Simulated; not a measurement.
Consider the substitution at a C–N bond: `C#CNCN` + `N=CO` → `C#C/N=C/O` + `NCN`.

Calculated with an electronic-structure code (gas phase, PBE0-D4/def2-TZVP geometries, no zero-point term in ΔE). CCSD(T)/CBS is the MP2 limit (def2-TZVPP, def2-QZVPP) plus CCSD(T) − MP2 in def2-TZVPP, frozen cores. This one scheme is used for every species. Functionals use def2-TZVPP. B3LYP here is the variant with VWN-RPA as its local correlation; programs differ in this. Each species was taken in one conformer, which may not be the lowest.

`C#CNCN`:

Cartesian coordinates in Å:
```
C -1.906 1.499 1.249
C -0.908 1.104 0.704
N 0.205 0.613 0.144
C 0.150 -0.750 -0.411
N 1.432 -1.322 -0.667
H -2.778 1.860 1.737
H 0.688 1.271 -0.453
H -0.385 -1.351 0.326
H -0.432 -0.772 -1.339
H 1.908 -0.876 -1.440
H 2.027 -1.277 0.150
```

`N=CO`:

Cartesian coordinates in Å:
```
N -0.676 0.052 0.785
C 0.213 -0.216 -0.065
O 0.466 0.583 -1.105
H -0.729 -0.664 1.502
H 0.872 -1.086 -0.083
H -0.145 1.331 -1.034
```

`C#C/N=C/O`:

Cartesian coordinates in Å:
```
C 0.221 -0.747 -2.190
C 0.322 -0.288 -1.082
N 0.533 0.248 0.118
C -0.373 0.239 1.004
O -0.178 0.768 2.202
H 0.122 -1.155 -3.166
H -1.371 -0.185 0.891
H 0.724 1.120 2.223
```

`NCN`:

Cartesian coordinates in Å:
```
N 0.062 0.402 1.278
C -0.502 -0.107 0.054
N 0.496 -0.437 -0.957
H 0.823 -0.199 1.574
H 0.449 1.327 1.140
H -1.249 0.624 -0.286
H -1.043 -1.030 0.280
H 0.086 -0.984 -1.705
H 0.876 0.404 -1.377
```

| level | ΔE (kJ/mol) | difference from CCSD(T)/CBS |
| --- | --- | --- |
| B3LYP-D4 | -1.7 | -3.7 |
| ωB97X-V | 3.9 | 1.9 |
| ωB97M-V | 3.9 | 1.9 |
| PBE | -5.9 | -7.9 |
| r2SCAN | -4.1 | -6.1 |
| PBE0 | -2.0 | -4.0 |
| HF/def2-TZVPP | 5.4 | 3.4 |
| MP2/def2-TZVPP | 0.7 | -1.3 |
| SCS-MP2/def2-TZVPP | 1.6 | -0.4 |
| CCSD(T)/def2-TZVPP | 1.7 | -0.3 |
| HF/def2-QZVPP | 5.5 | 3.5 |
| MP2/def2-QZVPP | 0.9 | -1.1 |
| SCS-MP2/def2-QZVPP | 1.8 | -0.2 |
| HF/CBS(def2) | 5.5 | 3.5 |
| MP2/CBS(def2) | 1.1 | -0.9 |
| CCSD/CBS(def2) | 4.0 | 2.0 |
| CCSD(T)/CBS | 2.0 | 0 |

Largest T1 diagnostic among the species: 0.015.

In def2-TZVPP, CCSD(T) changes the Hartree–Fock value by −3.7 kJ/mol (the triples alone add −2.0 kJ/mol) and MP2 changes it by −4.7 kJ/mol. From PBE to PBE0 (25 % exact exchange), in def2-TZVPP and without D4, ΔE moves by +3.9 kJ/mol.

CCSD(T)/CBS has its own doubt, a few kJ/mol and more with outer-core shells, so smaller differences from it don't rank the levels.

Wall times of runs on species here (6 to 11 atoms): PBE0-D4/def2-TZVPP single point (4 runs), 0.85 to 2 s each on 2 to 4 threads; B97M-V/def2-TZVPP single point (3 runs), 1.8 to 7.5 s each on 2 to 4 threads; wB97M-V/def2-TZVPP single point (4 runs), 2.5 to 8.5 s each on 2 to 4 threads; PBE0-D4/def2-TZVP relaxation (4 runs), 8 to 27 s each on 2 to 4 threads; CCSD(T)/def2-TZVPP single point (4 runs), 8 s to 1.9 min each on 2 to 4 threads; CCSD(T)/def2-QZVPP single point, 9.2 min on 2 threads. They ran on Arm Neoverse V1 or Arm Neoverse V2 (where recorded). Some hosts were shared, and the program was a development build.
